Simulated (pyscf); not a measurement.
Hydrogen abstraction: HN=SiH₂ (SMILES N=[SiH2]) + NH₂• (SMILES [NH2]) -> [HN=SiH]• (SMILES N=[SiH]) + NH₃ (SMILES N)

Gas phase, doublet surface, charge 0. Bonds broken: Si2–H4. Bonds formed: H4–N6. PySCF, gas phase, ωB97X-D3(BJ)/def2-SVP geometries. MP2 and CC: frozen core, UHF for open shells. ΔMP2 is the change of the MP2 total energy from the triple- to the quadruple-zeta basis.

Transition state (Å):

```xyz
8

N     -0.6672    -1.7196     0.8722
Si    -1.4163    -0.3457     0.5493
H      0.1360    -2.0575     0.3475
H     -1.1128     0.7168    -0.5671
H     -2.5784     0.0266     1.3980
N     -0.5613     1.5517    -1.7901
H      0.4285     1.5058    -1.4966
H     -0.6208     0.7755    -2.4699
```

One imaginary mode, 595i cm⁻¹; descent along it reached the two sides named.

```json
[
 {"bond": "Si2–H4", "change": "breaks", "reactant side (Å)": "1.488", "saddle": "1.571", "product side": "3.3"},
 {"bond": "H4–N6", "change": "forms", "reactant side (Å)": "3.0", "saddle": "1.580", "product side": "1.021"}
]
```

Electronic energies relative to the separated reactants (kcal/mol):

| level | barrier | reaction energy | reverse barrier |
|---|---|---|---|
| ωB97X-D3(BJ)/def2-TZVP | 2.2 | -27.1 | 29.2 |
| PBE/def2-TZVP | -6.0 | -33.7 | 27.6 |
| r²SCAN/def2-TZVP | -1.6 | -29.2 | 27.6 |
| B3LYP-D3(BJ)/def2-TZVP | -1.0 | -29.3 | 28.3 |
| PBE0-D3(BJ)/def2-TZVP | -1.1 | -30.1 | 28.9 |
| M06-2X/def2-TZVP | 2.7 | -30.1 | 32.8 |
| ωB97M-D3(BJ)/def2-TZVP | 2.6 | -28.8 | 31.3 |
| HF/def2-TZVP | 15.5 | -14.5 | 30.1 |
| MP2/def2-QZVPP | 7.1 | -25.0 | 32.1 |
| CCSD/def2-TZVPP | 5.9 | -26.4 | 32.4 |
| CCSD(T)/def2-TZVPP | 4.1 | -27.8 | 32.0 |
| CCSD(T)/def2-TZVPP + ΔMP2(QZVPP) | 3.5 | -28.6 | 32.1 |

With CCSD(T)/def2-TZVPP + ΔMP2(QZVPP) energies and thermal terms (ideal gas, 1 atm, RRHO with modes under 100 cm⁻¹ raised to 100, one conformer, R ln 2 for chiral ones without a mode under 150 cm⁻¹), in kcal/mol:

```csv
T (K),ΔH‡,ΔG‡,ΔH,ΔG
298,3.4,12.2,-25.3,-25.3
600,3.8,21.0,-25.5,-25.3
900,4.5,29.4,-25.8,-25.1
1200,5.2,37.6,-26.2,-24.7
```

At PBE, r²SCAN, B3LYP-D3(BJ), PBE0-D3(BJ) this geometry lies under the reactants; that is no barrier but a single point on another level's saddle; such a level's own saddle, if it has one, lies nearer that side and is low. The reactants may also form a dative adduct at HN=SiH₂; it and routes through it were not searched. The same reactants have a lower exit, to •HN–SiH₂–NH₂ (no saddle found, reaction energy -65.5 kcal/mol at ωB97M-D3(BJ)/def2-TZVP, against -28.8 kcal/mol here). HN=SiH₂ lies 18.2 kcal/mol over its isomer H₂N–SiH: [singlet] (electronic energy, ωB97M-D3(BJ)/def2-TZVP). This is the saddle that the search found; another between the same sides may lie lower. The angle at the transferred H is 167°. The CCSD(T) − MP2 part came from the unnamed code, without density fitting, on the same reference. An open-shell T1 diagnostic exceeds 0.045.
